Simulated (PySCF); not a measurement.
## Telling isomers of C5H7N apart by NMR

Theoretical values (PySCF 2.14.0 with density-fitted response routines): J couplings at B3LYP/pcJ-1 (spin–dipole term left out of most H,H and C,H couplings), PBE0/pcSseg-1 with gauge-including orbitals, PBE0-D3(BJ)/def2-SVP geometry. Equivalent nuclei averaged, single conformer, non-relativistic, no solvent.

Chemical shifts δ = σref − σ; $^{1}$H (31.27 ppm), $^{13}$C (184.41 ppm) against TMS, all at this level. Multiplet labels drop J under 1 Hz and among equivalent protons, and merge close values. Unscaled 3J(H,H) run several per cent high. Shifts are as computed. Against solution values, carbons near 30 ppm lie about +2 ppm off and those near 130 ppm about +5 ppm. Of 1211 compounds with measured shifts, 218 miss one by over three times the rms of a fit or turn the order of signals round; such compounds aren't used in these exercises. OH and NH positions are gas-phase values without hydrogen bonding to other molecules.

(1) Tabulate the signals of `C=CC(=C)N=C`, `C=C(C)CC#N`, `[H]/N=C/[C@]12C[C@H]1C2` and their relative energies.

(2) What is the quickest way to tell C=CC(=C)N=C from [H]/N=C/[C@]12C[C@H]1C2?

(3) What is the quickest way to tell C=C(C)CC#N from [H]/N=C/[C@]12C[C@H]1C2?

(4) What is the quickest way to tell C=CC(=C)N=C from C=C(C)CC#N?

Results:

(1) 
| SMILES | carbon types | δC | δH | E rel. (kcal/mol) |
| --- | --- | --- | --- | --- |
| C=CC(=C)N=C | 1×C 1×CH 3×CH2 | 167.0, 155.8, 142.2, 125.4, 103.2 | 7.50 (d, 1H), 7.11 (d, 1H), 6.35 (dd, 1H), 5.90 (dd, 1H), 5.49 (dtd, 1H), 4.47 (d, 1H), 4.31 (d, 1H) | 22.8 |
| C=C(C)CC#N | 2×C 2×CH2 1×CH3 | 145.6, 124.3, 121.9, 28.3, 23.4 | 5.29 (sept, 1H), 5.22 (sept, 1H), 2.77 (t, 2H), 1.98 (t, 3H) | 0.0 |
| [H]/N=C/[C@]12C[C@H]1C2 | 1×C 2×CH 2×CH2 | 176.1, 34.5, 16.7, 16.0 | 9.66 (br s, 1H), 8.31 (s, 1H), 2.03 (dd, 2H), 1.61 (tt, 1H), 1.02 (t, 2H) | 33.9 |

Energies are electronic energies at PBE0/pcSseg-1 on these geometries, without zero-point or thermal terms, each for the one conformer computed, which needn't be the lowest.

(2) Count the carbon signals: 5 against 4. The first has a fully substituted alkene carbon (C) at 167.0 ppm, the second a three-membered-ring carbon (CH2) at 34.5 ppm. Their most deshielded carbons lie at 167.0 and 176.1 ppm. In the proton spectra the most deshielded non-exchanging signals are 7.50 (d, J = 20.0 Hz, 1H) and 8.31 (s, 1H).

(3) Count the carbon signals: 5 against 4. The first has a fully substituted alkene carbon (C) at 145.6 ppm, the second a C=N carbon (CH) at 176.1 ppm. In the proton spectra the most deshielded non-exchanging signals are 5.29 (sept, J = 1.7 Hz, 1H) and 8.31 (s, 1H).

(4) Both give the same number of carbon signals, but DEPT or the intensities differ. The first has an alkene CH at 142.2 ppm, the second an allylic sp3 CH2 at 28.3 ppm. Their most deshielded carbons lie at 167.0 and 145.6 ppm. In the proton spectra the most deshielded non-exchanging signals are 7.50 (d, J = 20.0 Hz, 1H) and 5.29 (sept, J = 1.7 Hz, 1H).

Wall times with 13 atoms in the input: PBE0/pcSseg-1 NMR shielding (3 runs), 11 to 16 s each; B3LYP/pcJ-1 indirect spin-spin coupling (3 runs), 26 to 35 s each. They ran on one thread of Arm Neoverse V1 or Intel Xeon Platinum 8488C (where recorded). The times give a sense of scale, and aren't a controlled comparison. Some hosts were shared with other jobs, which can slow a run.
